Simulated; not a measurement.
Reaction: C2H3F (fluoroethene, SMILES C=CF) → C2H2F (SMILES C=[C]F, doublet) + H (doublet) (the C-H bond breaks)
Each species at its own B3LYP-D3(BJ)/def2-TZVP minimum.

Quantity: bond dissociation energy (enthalpy at 298 K, B3LYP-D3(BJ) rigid-rotor harmonic-oscillator terms), in kJ/mol. Open shells are spin-unrestricted; no spin-orbit coupling. CBS(X,Y): correlation extrapolated as X^-3, Hartree-Fock from the larger set (Q,5: extrapolated as (X+1)exp(-9√X)). A bracket is a step between two methods taken in the basis named. The functionals are non-relativistic, so their misses hold any scalar relativity. Double hybrids freeze cores in their MP2 part. 'core' is core correlation in cc-pwCVTZ, 'X2C' scalar relativity in cc-pVTZ-DK, both at CCSD(T). Where a partner has so few electrons that a lower coupled-cluster level is exact, that level stands in. The UHF reference of C2H2F (C=[C]F, doublet) is spin-contaminated (<S^2> up to 0.18 over the pure value in the sets run).

CCSD(T)/CBS(cc-pVQZ,cc-pV5Z) + [CCSDT(Q) - CCSD(T)]/cc-pVDZ + core + X2C gives 471.0 kJ/mol.

Task: What does PBE/def2-TZVPD give here, and how do the other levels compare?

Result: PBE gives 446.9 kJ/mol, 24.1 kJ/mol below it. Differences of the others: r2SCAN/def2-TZVPD -26.7; B3LYP/def2-TZVPD -11.2; wB97M-V/def2-TZVPD -0.4; B2PLYP/def2-TZVPD -10.3; CCSD(T)/CBS(cc-pVQZ,cc-pV5Z) + core + X2C 1.8 kJ/mol. Nearer than PBE: B3LYP/def2-TZVPD, wB97M-V/def2-TZVPD, B2PLYP/def2-TZVPD, CCSD(T)/CBS(cc-pVQZ,cc-pV5Z) + core + X2C.
